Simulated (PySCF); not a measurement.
Isomers of C4H6. All species are isolated molecules in the gas phase. One relaxed conformer stands for each flexible species; it need not be the lowest. Strings in code marks are SMILES.

The dipole moment from two functionals at the same geometries (B3LYP-D3(BJ)/def2-TZVP), both in PySCF: PBE-D3(BJ)/def2-TZVP and B3LYP-D3(BJ)/def2-TZVP. B3LYP has the VWN-RPA correlation part, as in Gaussian. 

| species | PBE-D3(BJ)/def2-TZVP (D) | B3LYP-D3(BJ)/def2-TZVP (D) |
|---|---|---|
| `C1=CCC1` | 0.19 | 0.15 |
| `CC#CC` | 0.00 | 0.00 |
| `CC=C=C` | 0.46 | 0.45 |
| `C1C(=C)C1` | 0.46 | 0.45 |

Over these rows, drawn at random from the members with no instability flagged (it was tested for open shells, ions and some series alone), PBE minus B3LYP-D3(BJ): mean +0.01 D, from 0.00 D to +0.04 D.
